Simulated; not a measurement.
Computed with PBE0-D4/def2-TZVP. No frequencies were computed at this level.

Input:
```yaml
crystal:
  periodic: [false, false, false]
  atoms:
    - { symbol: C, position_ang: [-1.117877, 0.816951, -0.004239] }
    - { symbol: C, position_ang: [-1.266427, -0.559545, 0.012111] }
    - { symbol: C, position_ang: [-0.14855, -1.376496, 0.01635] }
    - { symbol: C, position_ang: [1.117877, -0.816951, 0.004239] }
    - { symbol: C, position_ang: [1.266427, 0.559545, -0.012112] }
    - { symbol: C, position_ang: [0.14855, 1.376496, -0.01635] }
    - { symbol: H, position_ang: [-1.990218, 1.454462, -0.007547] }
    - { symbol: H, position_ang: [-2.25469, -0.996189, 0.021563] }
    - { symbol: H, position_ang: [-0.264472, -2.450651, 0.029109] }
    - { symbol: H, position_ang: [1.990218, -1.454462, 0.007547] }
    - { symbol: H, position_ang: [2.25469, 0.996189, -0.021563] }
    - { symbol: H, position_ang: [0.264472, 2.450651, -0.029109] }
basis:
  gaussian: { orbitals: def2-tzvp }
hamiltonian:
  xc: pbe0
  dispersion: d4
relax:
  max_steps: 150
```

Output:

```
Functional definition: PBE0
1344 factors; their error is unknown
mean field evaluation 1: about -6305.0009 eV, gradient 6.1e1 eV
mean field evaluation 2: about -6301.7101 eV, gradient 7.2e1 eV
mean field evaluation 4: about -6314.2821 eV, gradient 9.9e-1 eV
mean field evaluation 8: about -6314.2675 eV, gradient 7.1e-3 eV
mean field evaluation 16: about -6314.2675 eV, gradient 4.0e-6 eV
mean field -6314.26747888 eV, -232.0450498847 hartree, gradient 3.9e-6 eV, S^2 0.000000; 0 other end points of the search recorded, 0 dependent functions left out
reference -6314.26750907 eV, -232.0450509941 hartree; 21, 21 occupied and 201, 201 virtual orbitals, 1344 factors
relax step   1: F+E_penalty+E_count = -6314.51310984 eV  Δ(F+E_penalty+E_count) = +0.000e0 eV  max|allowed force component| = 1.336e-1 eV/Å  Δτ_max = 0.0000 Å  (29 SCF iters, accepted)
these checks for a lower state are left out or cut short: starts, cluster_reference, orbital_swaps, neighbouring_geometries, increment
1344 factors; their error is unknown
mean field -6314.27034174 eV, -232.0451550926 hartree, gradient 6.4e-6 eV, S^2 0.000000; 0 other end points of the search recorded, 0 dependent functions left out
reference -6314.27037197 eV, -232.0451562038 hartree; 21, 21 occupied and 201, 201 virtual orbitals, 1344 factors
relax step   2: F+E_penalty+E_count = -6314.51572578 eV  Δ(F+E_penalty+E_count) = -2.616e-3 eV  max|allowed force component| = 3.472e-2 eV/Å  Δτ_max = 0.0049 Å  (32 SCF iters, accepted)
these checks for a lower state are left out or cut short: starts, cluster_reference, orbital_swaps, neighbouring_geometries, increment
1344 factors; their error is unknown
mean field evaluation 32: about -6314.2706 eV, gradient 6.5e-6 eV
mean field -6314.27061198 eV, -232.0451650239 hartree, gradient 6.4e-6 eV, S^2 0.000000; 0 other end points of the search recorded, 0 dependent functions left out
reference -6314.27064223 eV, -232.0451661356 hartree; 21, 21 occupied and 201, 201 virtual orbitals, 1344 factors
relax step   3: F+E_penalty+E_count = -6314.51591140 eV  Δ(F+E_penalty+E_count) = -1.856e-4 eV  max|allowed force component| = 2.144e-4 eV/Å  Δτ_max = 0.0017 Å  (32 SCF iters, accepted)
1344 factors; their error is unknown
mean field -6314.27061198 eV, -232.0451650239 hartree, gradient 6.4e-6 eV, S^2 0.000000; 1 other end points of the search recorded, 0 dependent functions left out
reference -6314.27064223 eV, -232.0451661356 hartree; 21, 21 occupied and 201, 201 virtual orbitals, 1344 factors
Total energy: -6314.51594165 eV, -232.0541807231 hartree
Atom 0 at    -1.120200     0.818649    -0.004248 Å, force     0.000075    -0.000055     0.000000 eV/Å
Atom 1 at    -1.269066    -0.560714     0.012136 Å, force     0.000073     0.000022    -0.000001 eV/Å
Atom 2 at    -0.148862    -1.379366     0.016384 Å, force    -0.000001     0.000077    -0.000001 eV/Å
Atom 3 at     1.120200    -0.818649     0.004248 Å, force    -0.000075     0.000055    -0.000000 eV/Å
Atom 4 at     1.269066     0.560714    -0.012137 Å, force    -0.000073    -0.000022     0.000001 eV/Å
Atom 5 at     0.148862     1.379366    -0.016384 Å, force     0.000001    -0.000077     0.000001 eV/Å
Atom 6 at    -1.995521     1.458338    -0.007567 Å, force    -0.000175     0.000128    -0.000001 eV/Å
Atom 7 at    -2.260707    -0.998844     0.021620 Å, force    -0.000200    -0.000077     0.000002 eV/Å
Atom 8 at    -0.265174    -2.457190     0.029187 Å, force    -0.000013    -0.000214     0.000003 eV/Å
Atom 9 at     1.995521    -1.458338     0.007567 Å, force     0.000175    -0.000128     0.000001 eV/Å
Atom 10 at     2.260707     0.998844    -0.021620 Å, force     0.000200     0.000077    -0.000002 eV/Å
Atom 11 at     0.265174     2.457190    -0.029187 Å, force     0.000013     0.000214    -0.000003 eV/Å
Dipole moment:    -0.000000     0.000000    -0.000000 e Å
```

Cost: roughly 30 core-seconds.
